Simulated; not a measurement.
**2H WSe₂: smallest direct gap on the k points sampled by level of theory**

No measured value is used here.

```
level (code)      value (eV)
----------------  ----------
LDA            1.53
PBE            1.55
r²SCAN         1.67
PBE0           2.63
r²SCAN0  (withheld)
```

Fill in the missing entries.


- r²SCAN0, value (eV): 2.70

At these levels the smallest gap is indirect and lower: LDA 0.90, PBE 0.95, r²SCAN 1.07, PBE0 2.07, r²SCAN0 2.16 eV. Computed values are for a static lattice. Spin–orbit coupling is included only where a level's name says +SOC; with heavier elements it mostly lowers gaps and can invert bands. The crystal itself was run without spin with LDA, PBE, r²SCAN, PBE0, r²SCAN0; a magnetic state was not tried in these runs. Values are at the measured cell. Cutoffs and k meshes differ between the levels. The program's density-functional and Hartree–Fock values are scalar-relativistic unless marked +SOC, with PAW data made under PBE.
